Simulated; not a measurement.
# A basis-limit estimate, worked out

The pair of H$_{3}$O⁺ (SMILES [OH3+], atoms 1–4) and OCS (SMILES O=C=S, atoms 5–7), both closed shells, in one local arrangement (a lower one may exist), relaxed at PBE0-D4/def2-TZVP:

```csv
atom,x (Å),y (Å),z (Å)
O1,-0.0637,0.1984,-1.5480
H2,0.4759,-0.4074,-2.0828
H3,-0.0764,-0.0424,-0.5247
H4,-0.9494,0.3079,-1.9323
O5,-0.1152,-0.4069,0.8363
C6,0.1804,-0.0439,1.9195
S7,0.5484,0.3943,3.3321
```

Both fragments are computed in the basis of the whole pair.

Program: an electronic-structure code. Basis: def2-TZVPPD and def2-QZVPPD. Cores are frozen in the correlated methods.

Energies in eV:

| quantity | pair | first fragment | second fragment |
| --- | --- | --- | --- |
| Hartree–Fock, triple zeta (X = 3) | -15965.09308 | -2077.24154 | -13886.93815 |
| Hartree–Fock, quadruple zeta (X = 4) | -15965.59792 | -2077.33226 | -13887.34787 |
| MP2 correlation, X = 3 | -22.07933 | -7.02545 | -15.00226 |
| MP2 correlation, X = 4 | -23.69185 | -7.54799 | -16.07760 |
| CCSD(T) correlation, X = 3 | -23.43430 | -7.44708 | -15.91866 |

Question: Work out the interaction energy at the basis limit: extrapolate Hartree–Fock as E(X) = E∞ + A exp(−7.88 √X) and the MP2 correlation as E(X) = E∞ + B X^−2.97 (the exponents that Neese and Valeev fitted for def2-TZVPP and QZVPP, reused here for the diffuse sets), then add CCSD(T) − MP2 in triple zeta.

Answer: Each step is linear, so take the differences first (pair − first fragment − second fragment): Hartree–Fock -0.91339 (X = 3) and -0.91779 (X = 4); MP2 correlation -0.05162 and -0.06626; CCSD(T) correlation -0.06856.
Two points give E∞ = E(4) + w [E(4) − E(3)], with w = 1/(exp(7.88 (2 − √3)) − 1) = 0.1377 for Hartree–Fock and w = 1/((4/3)^2.97 − 1) = 0.7407 for the correlation.
Hartree–Fock: -0.91779 + 0.1377 × (-0.00440) = -0.9184 eV.
MP2 correlation: -0.06626 + 0.7407 × (-0.01464) = -0.0771 eV.
CCSD(T) − MP2: -0.06856 − (-0.05162) = -0.0169 eV.
Sum: -0.9184 + (-0.0771) + (-0.0169) = -1.0124 eV, or -23.35 kcal/mol. Plain CCSD(T) in triple zeta gives -0.9819 eV, so the larger basis shifts the result by -0.0305 eV.

T1 diagnostic: at most 0.021.

For scale, one of the runs: CCSD(T)/def2-TZVPPD, 219 basis functions, launched by `dft run in.yaml --threads 4 --pin off --events-out ev --progress --plain --max-ram 9574MiB`. Hardware: 4 CPU threads of an Arm Neoverse V1, shared host. Wall time 51 s; peak host memory 3.4 GiB.
